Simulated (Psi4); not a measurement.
# S2F2 (Difluorodisulfane) at SCAN/6-311+G(d,p) (sweep point 8)

What is the vertical singlet–triplet gap of S2F2 (Difluorodisulfane) at SCAN/6-311+G** (sweep point 8)? 

The results are computed with Psi4 1.11.

4 further runs of the same task are left out: 4 that didn't finish.

**1. The structure to begin with**

S2F2: 4 atoms, total charge 0, spin state singlet. SMILES: `FSSF`. The shape is that of a PBE0-D4/def2-TZVP optimisation.

Bond lengths: F1–S2 1.631 Å, S2–S3 1.890 Å, S3–F4 1.631 Å. Angles: F1–S2–S3 108.6°, S2–S3–F4 108.6°.

**2. A single-point energy at SCAN/6-311+G(d,p) (sweep point 8)**

File calc.in:

```
memory 1.6 GB

molecule m {
  F     -1.783750    -0.199930    -0.621590
  S     -0.467670     0.764150    -0.632370
  S      1.044990    -0.276390    -0.184720
  F      1.206410    -0.287820     1.438680
  units angstrom
  symmetry c1
}

set puream true
set scf_type pk
set dft_radial_points 99
set dft_spherical_points 590

energy('scan/6-311+G**')
```

The run is started by

```
$ psi4 calc.in calc.out -n 1
```

calc.out:

```text
[...]
  Running in c1 symmetry.
[...]
  Nuclear repulsion =  230.128319113788450
[...]
  Multiplicity = 1
[...]
  Nalpha       = 25
  Nbeta        = 25
[...]
    Number of basis functions: 104
[...]
   @RKS iter   1:  -996.02633105969403    4.37623e-02   6.14633e-03 DIIS/ADIIS
[...]
   @RKS iter   8:  -996.11245244649638   -4.60361e-08   7.15254e-07 DIIS
[...]
    Orbital Energies [Eh]
    ---------------------
    Doubly Occupied:
       1A    -88.639012     2A    -88.638997     3A    -24.514786
       4A    -24.514761     5A     -7.973113     6A     -7.972960
       7A     -5.922344     8A     -5.922104     9A     -5.915324
      10A     -5.914677    11A     -5.907839    12A     -5.907826
      13A     -1.198775    14A     -1.194474    15A     -0.840202
      16A     -0.647713    17A     -0.529897    18A     -0.473022
      19A     -0.463702    20A     -0.431738    21A     -0.430474
      22A     -0.409293    23A     -0.341864    24A     -0.289853
      25A     -0.282701
[...]
  @RKS Final Energy:  -996.11245244649638
   => Energetics <=
    Nuclear Repulsion Energy =            230.1283191137884501
    One-Electron Energy =               -1835.8510152485064282
    Two-Electron Energy =                 682.0041351348700118
    DFT Exchange-Correlation Energy =     -72.3938914466483965
    Empirical Dispersion Energy =           0.0000000000000000
    VV10 Nonlocal Energy =                  0.0000000000000000
    Total Energy =                       -996.1124524464963770
[...]
 Multipole Moments:
 ------------------------------------------------------------------------------------
     Multipole            Electronic (a.u.)      Nuclear  (a.u.)        Total (a.u.)
 ------------------------------------------------------------------------------------
 L = 1.  Multiply by 2.5417464519 to convert [e a0] to [Debye]
 Dipole X            :         -0.3464082            0.6946095            0.3482012
 Dipole Y            :         -0.2929225            0.5868381            0.2939156
 Dipole Z            :          0.4906777           -0.9830746           -0.4923969
 Magnitude           :                                                    0.6708838
[...]
```

It took 20 s on 1 thread of Intel Xeon at 2.70GHz, shared host; peak memory 0.68 GiB.

**3. The triplet at the same level**

File input.dat:

```
memory 1600 MB

molecule mol {
  0 3
  F     -1.783750    -0.199930    -0.621590
  S     -0.467670     0.764150    -0.632370
  S      1.044990    -0.276390    -0.184720
  F      1.206410    -0.287820     1.438680
  symmetry c1
}

set globals {
  basis                6-311+G**
  reference            uks
  puream               true
  scf_type             pk
  dft_radial_points    99
  dft_spherical_points 590
  maxiter              100
}

E = energy('scan')
```

The run is started by

```
$ psi4 input.dat output.dat -n 1
```

output.dat:

```text
[...]
  Running in c1 symmetry.
[...]
  Nuclear repulsion =  230.128319113788450
[...]
  Multiplicity = 3
[...]
  Nalpha       = 26
  Nbeta        = 24
[...]
    Number of basis functions: 104
[...]
   @UKS iter   1:  -995.86951906618697    2.00574e-01   6.25643e-03 DIIS/ADIIS
[...]
   @UKS iter  11:  -995.96283885299522   -2.35569e-07   9.65615e-07 DIIS
[...]
   @S^2 Observed:                2.010351697E+00
[...]
    Orbital Energies [Eh]
    ---------------------
    Alpha Occupied:
       1A    -88.642708     2A    -88.642702     3A    -24.515076
       4A    -24.515062     5A     -7.975926     6A     -7.975777
       7A     -5.924225     8A     -5.923818     9A     -5.917909
      10A     -5.917717    11A     -5.916137    12A     -5.915844
      13A     -1.206934    14A     -1.202393    15A     -0.859662
      16A     -0.666978    17A     -0.542363    18A     -0.487184
      19A     -0.475379    20A     -0.447794    21A     -0.442187
      22A     -0.417444    23A     -0.352404    24A     -0.317087
      25A     -0.307181    26A     -0.135654
    Alpha Virtual:
[...]
  @UKS Final Energy:  -995.96283885299522
   => Energetics <=
    Nuclear Repulsion Energy =            230.1283191137884501
    One-Electron Energy =               -1835.6240085876993362
    Two-Electron Energy =                 681.9379583184386320
    DFT Exchange-Correlation Energy =     -72.4051076975229080
    Empirical Dispersion Energy =           0.0000000000000000
    VV10 Nonlocal Energy =                  0.0000000000000000
    Total Energy =                       -995.9628388529952190
[...]
 Multipole Moments:
 ------------------------------------------------------------------------------------
     Multipole            Electronic (a.u.)      Nuclear  (a.u.)        Total (a.u.)
 ------------------------------------------------------------------------------------
 L = 1.  Multiply by 2.5417464519 to convert [e a0] to [Debye]
 Dipole X            :         -0.4189928            0.6946095            0.2756167
 Dipole Y            :         -0.3539721            0.5868381            0.2328660
 Dipole Z            :          0.5930153           -0.9830746           -0.3900593
 Magnitude           :                                                    0.5313543
[...]
```

Run time: 43 s. Hardware: 1 thread of Intel Xeon at 2.70GHz, shared host; peak memory 0.68 GiB.

**4. Outcome**

At SCAN/6-311+G** (sweep point 8):

```
                                        quantity          value
                           singlet: total energy  -996.11245 Eh
                          singlet: dipole moment         1.71 D
                            singlet: HOMO energy       -7.69 eV
                            singlet: LUMO energy       -2.72 eV
                          singlet: HOMO–LUMO gap        4.97 eV
                           triplet: total energy  -995.96284 Eh
                          triplet: dipole moment         1.35 D
     triplet: HOMO energy (highest over α and β)       -3.69 eV
                                   triplet: ⟨S²⟩          2.010
vertical energy of the triplet above the singlet       4.071 eV
```

**Reading.** At this shape the triplet lies 4.07 eV (393 kJ/mol) above the singlet.
